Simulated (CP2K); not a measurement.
# PM6 run of C3H3N (Z-propargylimine)

Aim: the energy change on altering one bond length of C3H3N (Z-propargylimine) at PM6, from 2 runs. 

The results are computed with CP2K 2026.2.

3 further runs of the same task are left out: 3 that didn't finish.

## (1) The system as given

C3H3N has 7 atoms, charge 0, and is taken as a singlet. As SMILES, `[H]/N=C\C#C`. The shape is that of a PBE0-D4/def2-TZVP optimisation.

Bond lengths: N2–C3 1.269 Å, C3–C4 1.430 Å, C4–C5 1.202 Å, H1–N2 1.021 Å, C3–H6 1.092 Å, C5–H7 1.066 Å. Angles: N2–C3–C4 126.0°, C3–C4–C5 179.5°, N2–C3–H6 118.1°, C4–C3–H6 115.9°, H1–N2–C3 110.5°, C4–C5–H7 179.5°.

## (2) A single-point energy at PM6

molecule.pdb reads:

```
HETATM    1 H    MOL A   1       0.043  -1.922   0.277  1.00  0.00           H
HETATM    2 N    MOL A   1       0.572  -1.415   0.988  1.00  0.00           N
HETATM    3 C    MOL A   1       0.520  -0.165   0.774  1.00  0.00           C
HETATM    4 C    MOL A   1      -0.171   0.476  -0.301  1.00  0.00           C
HETATM    5 C    MOL A   1      -0.748   1.025  -1.201  1.00  0.00           C
HETATM    6 H    MOL A   1       1.046   0.497   1.465  1.00  0.00           H
HETATM    7 H    MOL A   1      -1.263   1.504  -2.002  1.00  0.00           H
END
```

calc.inp reads:

```
&GLOBAL
  PROJECT_NAME calc
  RUN_TYPE ENERGY
  PRINT_LEVEL MEDIUM
&END GLOBAL
&FORCE_EVAL
  METHOD QS
  &DFT
    CHARGE 0
    MULTIPLICITY 1
    &QS
      METHOD PM6
      EPS_DEFAULT 1.0E-10
      &SE
        &COULOMB
          CUTOFF [angstrom] 50
          RC_RANGE [angstrom] 0
        &END COULOMB
        &EXCHANGE
          CUTOFF [angstrom] 50
          RC_RANGE [angstrom] 0
        &END EXCHANGE
      &END SE
    &END QS
    &POISSON
      PERIODIC NONE
      POISSON_SOLVER ANALYTIC
    &END POISSON
    &SCF
      SCF_GUESS ATOMIC
      EPS_SCF 1.0E-06
      MAX_SCF 100
      ADDED_MOS 2
      &DIAGONALIZATION
        ALGORITHM STANDARD
      &END DIAGONALIZATION
      &MIXING
        METHOD DIRECT_P_MIXING
        ALPHA 0.4
      &END MIXING
    &END SCF
    &PRINT
      &MOMENTS
        PERIODIC F
        REFERENCE COM
        MAX_MOMENT 1
      &END MOMENTS
      &MO ON
        ENERGIES T
        OCCUPATION_NUMBERS T
        NDIGITS 6
        &EACH
          QS_SCF 0
        &END EACH
        ADD_LAST NUMERIC
      &END MO
      &HIRSHFELD OFF
      &END HIRSHFELD
    &END PRINT
  &END DFT
  &SUBSYS
    &CELL
      ABC [angstrom] 10.3 11.4 11.5
      PERIODIC NONE
    &END CELL
    &TOPOLOGY
      COORD_FILE_NAME molecule.pdb
      COORD_FILE_FORMAT PDB
      CONN_FILE_FORMAT OFF
      &CENTER_COORDINATES
      &END CENTER_COORDINATES
    &END TOPOLOGY
  &END SUBSYS
&END FORCE_EVAL
```

The run is started by

```
OMP_NUM_THREADS=1 cp2k.psmp calc.inp > calc.out
```

The program printed:

```text
CP2K| version string:                                       CP2K version 2026.2
[...]
 GLOBAL| Method name                                                        CP2K
[...]
 GLOBAL| Run type                                                         ENERGY
[...]
                             - Atoms:                                          7
[...]
                             - Spherical basis functions:                     19
[...]
 Number of electrons:                                                         20
[...]
     1 P_Mix/Diag. 0.40E+00    0.0     0.68792810       -15.7402793159 -1.57E+01
[...]
    15 DIIS/Diag.  0.20E-06    0.0     0.00000073       -21.5047348666 -2.82E-11
  *** SCF run converged in    15 steps ***
  Core-core repulsion energy [eV]:                           1081.83073534360051
  Core Hamiltonian energy [eV]:                              -935.32380794821165
  Two-electron integral energy [eV]:                        -1463.36104516631576
  Electronic energy [eV]:                                   -1667.00433053136953
  Total energy [eV]:                                         -585.17359518776891
  Atomic reference energy [eV]:                               588.20674459004601
  Heat of formation [kcal/mol]:                                69.94609241432096
[...]
 SE_DIPOLE| Moment [Debye]          1.08458567      -1.51175892       1.74094815
 SE_DIPOLE| Derivative [a.u.]       0.00000000       0.00000000       0.00000000
 ENERGY| Total FORCE_EVAL ( QS ) energy [hartree]            -21.504734866572306
[...]
```

Wall time 0.26 s (1 thread of Arm Neoverse V1, shared host).

## (3) The distorted shape, same level

molecule.pdb reads:

```
HETATM    1 H    MOL A   1      -0.588  -2.716  -0.552  1.00  0.00           H
HETATM    2 N    MOL A   1      -0.059  -2.210   0.160  1.00  0.00           N
HETATM    3 C    MOL A   1      -0.111  -0.960  -0.054  1.00  0.00           C
HETATM    4 C    MOL A   1      -0.802  -0.319  -1.129  1.00  0.00           C
HETATM    5 C    MOL A   1      -1.380   0.230  -2.030  1.00  0.00           C
HETATM    6 H    MOL A   1       1.046   0.497   1.465  1.00  0.00           H
HETATM    7 H    MOL A   1      -1.894   0.709  -2.830  1.00  0.00           H
END
```

qs.inp reads:

```
&FORCE_EVAL
  METHOD QUICKSTEP
  &DFT
    &QS
      METHOD PM6
      EPS_DEFAULT 1.0E-10
      &SE
        &COULOMB
          CUTOFF [angstrom] 50
          RC_RANGE [angstrom] 0
        &END COULOMB
        &EXCHANGE
          CUTOFF [angstrom] 50
          RC_RANGE [angstrom] 0
        &END EXCHANGE
      &END SE
    &END QS
    ! isolated system
    &POISSON
      PERIODIC NONE
      POISSON_SOLVER ANALYTIC
    &END POISSON
    &SCF
      SCF_GUESS ATOMIC
      EPS_SCF 1.0E-06
      MAX_SCF 100
      ADDED_MOS 2
      &DIAGONALIZATION
        ALGORITHM STANDARD
      &END DIAGONALIZATION
      &MIXING
        METHOD DIRECT_P_MIXING
        ALPHA 0.4
      &END MIXING
    &END SCF
    &PRINT
      &MOMENTS
        PERIODIC F
        REFERENCE COM
        MAX_MOMENT 1
      &END MOMENTS
      &MO ON
        ENERGIES T
        OCCUPATION_NUMBERS T
        NDIGITS 6
        &EACH
          QS_SCF 0
        &END EACH
        ADD_LAST NUMERIC
      &END MO
      &HIRSHFELD OFF
      &END HIRSHFELD
    &END PRINT
  &END DFT
  &SUBSYS
    ! vacuum box
    &CELL
      ABC 10.9 11.4 12.3
      PERIODIC NONE
    &END CELL
    &TOPOLOGY
      COORD_FILE_NAME molecule.pdb
      COORD_FILE_FORMAT PDB
      CONN_FILE_FORMAT OFF
      &CENTER_COORDINATES
      &END CENTER_COORDINATES
    &END TOPOLOGY
  &END SUBSYS
&END FORCE_EVAL

&GLOBAL
  PROJECT qs
  RUN_TYPE ENERGY
  PRINT_LEVEL MEDIUM
&END GLOBAL
```

The run is started by

```
OMP_NUM_THREADS=1 cp2k.psmp -i qs.inp -o qs.out
```

The program printed:

```text
CP2K| version string:                                       CP2K version 2026.2
[...]
 GLOBAL| Method name                                                        CP2K
[...]
 GLOBAL| Run type                                                         ENERGY
[...]
                             - Atoms:                                          7
[...]
                             - Spherical basis functions:                     19
[...]
 Number of electrons:                                                         20
[...]
     1 P_Mix/Diag. 0.40E+00    0.0     0.82781809       -15.9392574487 -1.59E+01
[...]
    17 DIIS/Diag.  0.22E-06    0.0     0.00000042       -21.2908519427 -4.06E-12
  *** SCF run converged in    17 steps ***
  Core-core repulsion energy [eV]:                           1036.97740197524399
  Core Hamiltonian energy [eV]:                              -931.20417562915293
  Two-electron integral energy [eV]:                        -1370.25354238229875
  Electronic energy [eV]:                                   -1616.33094682030219
  Total energy [eV]:                                         -579.35354484505831
  Atomic reference energy [eV]:                               588.20674459004601
  Heat of formation [kcal/mol]:                               204.15965236017544
[...]
 SE_DIPOLE| Moment [Debye]         -0.10654159      -2.72629323       0.14719972
 SE_DIPOLE| Derivative [a.u.]       0.00000000       0.00000000       0.00000000
 ENERGY| Total FORCE_EVAL ( QS ) energy [hartree]            -21.290851942668443
[...]
```

Wall time 0.26 s (1 thread of Arm Neoverse V1, shared host).

## (4) Outcome

Level: PM6.

| quantity | value |
| --- | --- |
| first shape: total energy | -21.50473 Eh |
| first shape: dipole moment | 2.55 D |
| first shape: HOMO energy | -10.89 eV |
| first shape: LUMO energy | -0.08 eV |
| first shape: HOMO–LUMO gap | 10.81 eV |
| first shape: heat of formation | 69.9 kcal/mol |
| distorted shape: total energy | -21.29085 Eh |
| distorted shape: dipole moment | 2.73 D |
| distorted shape: HOMO energy | -8.61 eV |
| distorted shape: LUMO energy | -1.78 eV |
| distorted shape: HOMO–LUMO gap | 6.83 eV |
| distorted shape: heat of formation | 204.2 kcal/mol |
| energy change with the C3–H6 bond stretched from 1.092 to 2.402 Å | 5.820 eV |

**Reading.** One bond (distorted shape) is far stretched, which a spin-restricted single reference describes badly. With the C3–H6 bond stretched from 1.092 to 2.402 Å the energy rises by 5.82 eV (562 kJ/mol). The first shape isn't relaxed at this level, so the change isn't measured from a minimum. A restricted reference can't describe the breaking bond well at this length.
